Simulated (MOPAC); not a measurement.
# C3H6O2 (SMILES C1COCO1): PM3, part 2 of 2

MOPAC 23.2.5. The steps go on from the part before.

**3. The doublet cation: the energy at PM3**

input.mop reads:

```
PM3 DISP CHARGE=1 1SCF DOUBLET UHF AUX(PRECISION=6) THREADS=1
C3H6O2, PM3

C      0.084176 +1     1.012798 +1    -0.450921 +1
C     -0.090131 +1    -0.403437 +1    -1.004659 +1
O     -0.377443 +1    -1.212972 +1     0.131488 +1
C     -0.095408 +1    -0.479441 +1     1.306665 +1
O     -0.118171 +1     0.889289 +1     0.953549 +1
H      1.087460 +1     1.436481 +1    -0.625991 +1
H     -0.665374 +1     1.737963 +1    -0.804063 +1
H     -0.943801 +1    -0.525579 +1    -1.689314 +1
H      0.812382 +1    -0.799503 +1    -1.500008 +1
H      0.889684 +1    -0.761615 +1     1.717648 +1
H     -0.896128 +1    -0.665953 +1     2.036295 +1
```

Command:

```
mopac input.mop
```

input.out:

```text
MOPAC v23.2.5
PM3 CALCULATION RESULTS

 *  PM3        - The PM3 Hamiltonian to be used
 *  DOUBLET    - SPIN STATE DEFINED AS A DOUBLET
 *  UHF        - UNRESTRICTED HARTREE-FOCK CALCULATION
 *
 *
 *
 *                 CHARGE ON SYSTEM = +1
 *
 *
 *
 *  1SCF       - DO 1 SCF AND THEN STOP
 *  THREADS=1  - MULTI-THREADING NOT USED
 *  AUX        - OUTPUT AUXILIARY INFORMATION
 *  DISP       - PRINT DISPERSION AND HYDROGEN BOND ENERGIES
PM3 DISP CHARGE=1 1SCF DOUBLET UHF AUX(PRECISION=6) THREADS=1
 C3H6O2, PM3

   ATOM   CHEMICAL          X               Y               Z
  NUMBER   SYMBOL      (ANGSTROMS)     (ANGSTROMS)     (ANGSTROMS)

     1       C          0.08417600  *   1.01279800  *  -0.45092100  *
     2       C         -0.09013100  *  -0.40343700  *  -1.00465900  *
     3       O         -0.37744300  *  -1.21297200  *   0.13148800  *
     4       C         -0.09540800  *  -0.47944100  *   1.30666500  *
     5       O         -0.11817100  *   0.88928900  *   0.95354900  *
     6       H          1.08746000  *   1.43648100  *  -0.62599100  *
     7       H         -0.66537400  *   1.73796300  *  -0.80406300  *
     8       H         -0.94380100  *  -0.52557900  *  -1.68931400  *
     9       H          0.81238200  *  -0.79950300  *  -1.50000800  *
    10       H          0.88968400  *  -0.76161500  *   1.71764800  *
    11       H         -0.89612800  *  -0.66595300  *   2.03629500  *

          CARTESIAN COORDINATES

    NO.       ATOM           X           Y           Z

     1         C          0.0842      1.0128     -0.4509
     2         C         -0.0901     -0.4034     -1.0047
     3         O         -0.3774     -1.2130      0.1315
     4         C         -0.0954     -0.4794      1.3067
     5         O         -0.1182      0.8893      0.9535
     6         H          1.0875      1.4365     -0.6260
     7         H         -0.6654      1.7380     -0.8041
     8         H         -0.9438     -0.5256     -1.6893
     9         H          0.8124     -0.7995     -1.5000
    10         H          0.8897     -0.7616      1.7176
    11         H         -0.8961     -0.6660      2.0363

           Empirical Formula: C3 H6 O2  =    11 atoms

      MOLECULAR POINT GROUP   :   Cs

 DOUBLET STATE CALCULATION

          UHF CALCULATION, NO. OF ALPHA ELECTRONS =   15
                           NO. OF BETA  ELECTRONS =   14

 -------------------------------------------------------------------------------
 PM3 DISP CHARGE=1 1SCF DOUBLET UHF AUX(PRECISION=6) THREADS=1
 C3H6O2, PM3

     1SCF WAS SPECIFIED, SO BFGS WAS NOT USED
     SCF FIELD WAS ACHIEVED

                              PM3 CALCULATION

          FINAL HEAT OF FORMATION =        152.26379 KCAL/MOL =     637.07170 KJ/MOL

          TOTAL ENERGY            =     -23640.85192 KCAL/MOL = ELECTRONIC ENERGY + CORE-CORE REPULSION
          ENERGY OF ATOMS         =      23793.11571 KCAL/MOL
                              SUM =        152.26379 KCAL/MOL
          DISPERSION ENERGY       =          0.00000 KCAL/MOL
                              SUM =        152.26379 KCAL/MOL = FINAL HEAT OF FORMATION

          TOTAL ENERGY            =      -1025.16437 EV
          ELECTRONIC ENERGY       =      -3558.92281 EV
          CORE-CORE REPULSION     =       2533.75844 EV
          COSMO AREA              =        103.73 SQUARE ANGSTROMS
          COSMO VOLUME            =         88.42 CUBIC ANGSTROMS

          IONIZATION POTENTIAL    =         16.358030 EV
          ALPHA SOMO LUMO (EV)    =        -16.911 -4.972
          BETA  SOMO LUMO (EV)    =        -16.358 -9.739
          NO. OF ALPHA ELECTRONS  =         15
          NO. OF BETA  ELECTRONS  =         14
          MOLECULAR WEIGHT        =         74.0792         POINT GROUP:  Cs

          MOLECULAR DIMENSIONS (Angstroms)

            Atom       Atom       Distance
            H    11    H     6     3.92971
            H    10    H     8     3.57042
            H     9    H     7     3.00763

          SCF CALCULATIONS        =          1

          WALL-CLOCK TIME         =      0.047 SECONDS
          COMPUTATION TIME        =      0.048 SECONDS

   ATOM   CHEMICAL          X               Y               Z
  NUMBER   SYMBOL      (ANGSTROMS)     (ANGSTROMS)     (ANGSTROMS)

     1       C          0.08417600  *   1.01279800  *  -0.45092100  *
     2       C         -0.09013100  *  -0.40343700  *  -1.00465900  *
     3       O         -0.37744300  *  -1.21297200  *   0.13148800  *
     4       C         -0.09540800  *  -0.47944100  *   1.30666500  *
     5       O         -0.11817100  *   0.88928900  *   0.95354900  *
     6       H          1.08746000  *   1.43648100  *  -0.62599100  *
     7       H         -0.66537400  *   1.73796300  *  -0.80406300  *
     8       H         -0.94380100  *  -0.52557900  *  -1.68931400  *
     9       H          0.81238200  *  -0.79950300  *  -1.50000800  *
    10       H          0.88968400  *  -0.76161500  *   1.71764800  *
    11       H         -0.89612800  *  -0.66595300  *   2.03629500  *

                             CARTESIAN COORDINATES

   1    C        0.084176000     1.012798000    -0.450921000
   2    C       -0.090131000    -0.403437000    -1.004659000
   3    O       -0.377443000    -1.212972000     0.131488000
   4    C       -0.095408000    -0.479441000     1.306665000
   5    O       -0.118171000     0.889289000     0.953549000
   6    H        1.087460000     1.436481000    -0.625991000
   7    H       -0.665374000     1.737963000    -0.804063000
   8    H       -0.943801000    -0.525579000    -1.689314000
   9    H        0.812382000    -0.799503000    -1.500008000
  10    H        0.889684000    -0.761615000     1.717648000
  11    H       -0.896128000    -0.665953000     2.036295000

           Empirical Formula: C3 H6 O2  =    11 atoms

      MOLECULAR POINT GROUP   :   Cs

          ALPHA EIGENVALUES
 -48.32217 -41.66057 -36.83496 -31.42210 -29.66243 -25.34917 -25.26507 -23.21765
 -22.31536 -21.55751 -20.91226 -20.68918 -19.57502 -18.21927 -16.91140  -4.97245
  -3.76661  -3.55318  -3.12347  -2.74438  -2.52082  -2.48140  -2.16860  -1.18512
  -1.07853  -0.82764

           BETA EIGENVALUES
 -48.19224 -41.52849 -36.68145 -31.08340 -29.54155 -25.04648 -24.24443 -22.85519
 -22.09981 -20.80139 -20.26797 -19.98412 -19.51677 -16.35803  -9.73911  -4.77908
  -3.63464  -3.45487  -3.03842  -2.47744  -2.35003  -2.31698  -2.09564  -1.18198
  -1.07670  -0.78000

              NET ATOMIC CHARGES AND DIPOLE CONTRIBUTIONS

  ATOM NO.   TYPE          CHARGE      No. of ELECS.   s-Pop       p-Pop
    1          C          -0.001710        4.0017     1.19357     2.80814
    2          C           0.021528        3.9785     1.17604     2.80244
    3          O          -0.179754        6.1798     1.86257     4.31719
    4          C           0.176635        3.8234     1.18403     2.63934
    5          O           0.080647        5.9194     1.85675     4.06260
    6          H           0.152636        0.8474     0.84736
    7          H           0.150674        0.8493     0.84933
    8          H           0.119135        0.8809     0.88087
    9          H           0.105954        0.8940     0.89405
   10          H           0.190734        0.8093     0.80927
   11          H           0.183520        0.8165     0.81648
 DIPOLE           X         Y         Z       TOTAL
 POINT-CHG.     0.978     1.461     0.909     1.979
 HYBRID         0.117     0.190     0.018     0.224
 SUM            1.095     1.651     0.926     2.187

          ATOMIC ORBITAL ELECTRON POPULATIONS

     Atom    s        px        py        pz
    1  C   1.19357   1.04884   1.01585   0.74344
    2  C   1.17604   1.07519   0.84307   0.88417
    3  O   1.86257   1.79538   1.39762   1.12418
    4  C   1.18403   0.97755   0.73192   0.92987
    5  O   1.85675   1.41151   1.33761   1.31348
    6  H   0.84736
    7  H   0.84933
    8  H   0.88087
    9  H   0.89405
   10  H   0.80927
   11  H   0.81648

                    (SZ)    =    0.500000
                    (S**2)  =    0.756677

          ATOMIC ORBITAL SPIN POPULATIONS

    Atom   Total    s     px     py     pz
         Atomic
    1  C -0.0144 -0.007  0.017 -0.007 -0.018
    2  C -0.0009  0.000  0.001 -0.001 -0.002
    3  O  0.0998 -0.000  0.096  0.000  0.004
    4  C -0.0118 -0.016  0.037 -0.017 -0.016
    5  O  0.5973  0.000  0.555  0.016  0.025
    6  H  0.0594  0.059
    7  H  0.0401  0.040
    8  H -0.0008 -0.001
    9  H -0.0009 -0.001
   10  H  0.1422  0.142
   11  H  0.0899  0.090

 *                    *
 * JOB ENDED NORMALLY *
 *                    *

 TOTAL JOB TIME:             0.05 SECONDS

 == MOPAC DONE ==
```

Run time: 0.08 s. Hardware: 1 thread of Arm Neoverse N1, shared host.

**4. What came out**

What follows sums up all 2 parts.

Level: PM3.

| quantity | value |
| --- | --- |
| run 2, PM3: heat of formation | -82.5 kcal/mol |
| run 2, PM3: lowest harmonic wavenumber | 131 cm⁻¹ |
| run 2, PM3: highest harmonic wavenumber | 3039 cm⁻¹ |
| run 2, PM3: zero-point energy | 231.8 kJ/mol |
| doublet cation: total energy | -37.67410 Eh |
| doublet cation: HOMO energy (over α and β) | -16.36 eV |
| doublet cation: LUMO energy (over α and β) | -9.74 eV |
| doublet cation: heat of formation | 152.3 kcal/mol |
| doublet cation: ⟨S²⟩ | 0.757 |
| vertical ionisation energy (to the doublet cation) | 10.182 eV |

**Reading.** Removing an electron at fixed nuclei costs 10.18 eV (982 kJ/mol). All 27 modes (run 2, PM3) are real, so the shape is a minimum at this level.
